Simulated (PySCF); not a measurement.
Lewis adducts of Ga(CH3)3. Gas-phase values, no solvent. One relaxed conformer stands for each flexible species; it need not be the lowest. Strings in code marks are SMILES.

The four lowest singlet excitations (Tamm–Dancoff). Calculation: M06-2X/def2-TZVP // PBE0-D3(BJ)/def2-SVP (PySCF). Excitations are Tamm–Dancoff values on a coarser integration grid. The basis has no diffuse functions, so Rydberg states are missing or too high.

| state | energy (eV) | wavelength (nm) | oscillator strength |
|---|---|---|---|
| S1 | 6.10 | 203 | 0.000 |
| S2 | 6.17 | 201 | 0.015 |
| S3 | 6.17 | 201 | 0.014 |
| S4 | 6.29 | 197 | 0.131 |

**Question.** Identify which member gives these states.
(A) `COC`
(B) [Ga(CH3)3(CH3CN)]
(C) [Ga(CH3)3(H2O)]
(D) [Ga(CH3)3(O(CH3)2)]

**Answer.** B, [Ga(CH3)3(CH3CN)]
